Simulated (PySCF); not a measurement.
Match the calculated data to a structure.

All candidates are C6H10.

| technique | computed result |
| --- | --- |
| Rotational structure | rotational constants A, B, C: 6.679, 2.594, 2.217 GHz [GFN2-xTB] |
| 1H NMR | chemical shifts (computed TMS as zero) by class: 4.91 (1 H), 4.33 (1 H), 2.07 (3 H), 0.91 (1 H), 0.88 (2 H), 0.46 (2 H) ppm [GIAO PBE0/pcSseg-1] |
| 13C NMR | chemical shifts (computed TMS as zero) by class: 159.2 (1 C), 106.0 (1 C), 29.3 (1 C), 16.8 (1 C), 15.5 (2 C) ppm [GIAO PBE0/pcSseg-1] |
| Dipole | 0.67 D [PBE0/pcSseg-1] |

The electronic properties come from PySCF, for the isolated species, density fitting. Levels stand in brackets. The structure is a single GFN2-xTB conformer in the gas phase; no vibrational or solvent corrections. Each NMR value is the plain mean over a class of atoms that symmetry, rotation or inversion makes alike.

Question: Which candidate is it?
A. `C=CC/C=C\C`
B. `C=C(C)/C=C\C`
C. `C=CC1CCC1`
D. `C=C1CC(C)C1`
E. `C=C(C)C1CC1`

Answer: E. It is `C=C(C)C1CC1`. Numbering: `[CH2:1]=[C:2]([CH3:3])[CH:4]1[CH2:5][CH2:6]1`. Its formula, C6H10, gives 2 degrees of unsaturation: 1 ring and 1 π bond in the structure found. 6 carbons fall into 5 classes; from least to most shielded: fully substituted alkene carbon [C2] (159.2 ppm), terminal =CH2 carbon [C1] (106.0 ppm), allylic carbon [C3] (29.3 ppm), allylic carbon [C4] (16.8 ppm), three-membered-ring carbon [C5/C6] (15.5 ppm, 2 C). Hydrogen classes from least to most shielded: 1 H on a terminal =CH2 carbon, C1 (4.91 ppm), 1 H on a terminal =CH2 carbon, C1 (4.33 ppm), 3 H on an allylic carbon, C3 (2.07 ppm), 1 H on an allylic carbon, C4 (0.91 ppm), 2 H on 2 three-membered-ring carbons, C5/C6 (0.88 ppm), 2 H on 2 three-membered-ring carbons, C5/C6 (0.46 ppm). The optimised geometry has point group Cs and is an asymmetric top.

The others, at the same levels:
- `C=C(C)/C=C\C` fails: it has 6 carbon classes against 5; its computed 13C shifts are 151.6 (1 C), 140.8 (1 C), 132.3 (1 C), 124.9 (1 C), 25.4 (1 C), 17.1 (1 C) ppm, 1H shifts are 6.24 (1 H), 5.82 (1 H), 5.22 (1 H), 5.12 (1 H), 2.18 (3 H), 2.08 (3 H) ppm and smallest rotational constant is 1.828 GHz (against 2.217 GHz).
- `C=CC1CCC1` fails: its computed 13C shifts are 153.3 (1 C), 117.8 (1 C), 41.5 (1 C), 27.5 (2 C), 17.8 (1 C) ppm, 1H shifts are 6.46 (1 H), 5.16 (1 H), 5.13 (1 H), 2.68 (1 H), 2.48 (2 H), 2.18 (1 H), 1.94 (1 H), 1.69 (2 H) ppm and rotational constant A is 8.579 GHz (against 6.679 GHz).
- `C=C1CC(C)C1` fails: its computed 13C shifts are 154.2 (1 C), 115.3 (1 C), 39.1 (2 C), 25.1 (1 C), 24.7 (1 C) ppm, 1H shifts are 5.25 (2 H), 2.96 (2 H), 2.30 (1 H), 2.29 (2 H), 1.13 (3 H) ppm and rotational constant A is 8.649 GHz (against 6.679 GHz).
- `C=CC/C=C\C` fails: it has 6 carbon classes against 5; its computed 13C shifts are 146.6 (1 C), 135.8 (1 C), 132.3 (1 C), 121.1 (1 C), 38.3 (1 C), 15.9 (1 C) ppm, 1H shifts are 5.89 (1 H), 5.78 (1 H), 5.57 (1 H), 5.39 (1 H), 5.23 (1 H), 2.96 (2 H), 1.85 (3 H) ppm and rotational constant A is 10.497 GHz (against 6.679 GHz).

Each candidate is one conformer, not necessarily the lowest. Dipoles, sizes and rotational constants follow the conformer. The torsions of the flexible species, by atom-mapped SMILES:
- `[CH2:1]=[C:2]([CH3:3])[CH:4]1[CH2:5][CH2:6]1`: C1–C2–C4–C5 36°
- `[CH2:1]=[C:2]([CH3:3])/[CH:4]=[CH:5]\[CH3:6]`: C1–C2–C4–C5 176°
- `[CH2:1]=[CH:2][CH:3]1[CH2:4][CH2:5][CH2:6]1`: C1–C2–C3–C4 -127°
- `[CH2:1]=[CH:2][CH2:3]/[CH:4]=[CH:5]\[CH3:6]`: C1–C2–C3–C4 -117°, C2–C3–C4–C5 -111°

Timing: 8 timed runs behind this (inputs of 16 atoms) took 15 to 35 s of wall time each (median 23 s), on one thread (processor not recorded).
